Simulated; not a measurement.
Reaction: C2H6S (SMILES CCS) → CH3 (SMILES [CH3], doublet) + CH3S (SMILES [CH2]S, doublet) (the C-C bond breaks)
Each species at its own B3LYP-D3(BJ)/def2-TZVP minimum, one conformer.

Property: bond dissociation energy (0 K, harmonic B3LYP-D3(BJ) zero-point energies), in kcal/mol. Radicals and triplets start from unrestricted determinants; spin-orbit coupling is neglected. CBS(X,Y): correlation extrapolated as X^-3, Hartree-Fock from the larger set. A bracket is a step between two methods taken in the basis named. Functionals run without relativity, which enters their misses. Double hybrids freeze cores in their MP2 part. 'core' is core correlation in cc-pwCVTZ (1s frozen past Ne), 'X2C' scalar relativity in cc-pVTZ-DK, both at CCSD(T).

CCSD(T)/CBS(cc-pV(T+d)Z,cc-pV(Q+d)Z) + [CCSDT(Q) - CCSD(T)]/cc-pV(D+d)Z + core + X2C gives 81.6 kcal/mol.

Problem. What does PBE/def2-TZVPD give here, and how do the other levels compare?

Solution. PBE gives 77.8 kcal/mol, 3.8 kcal/mol below it. Differences of the others: B3LYP/def2-TZVPD -8.1; wB97M-V/def2-TZVPD -0.2; B2PLYP/def2-TZVPD -4.5; CCSD(T)/CBS(cc-pV(T+d)Z,cc-pV(Q+d)Z) + core + X2C 0.1 kcal/mol. Nearer than PBE: wB97M-V/def2-TZVPD, CCSD(T)/CBS(cc-pV(T+d)Z,cc-pV(Q+d)Z) + core + X2C.
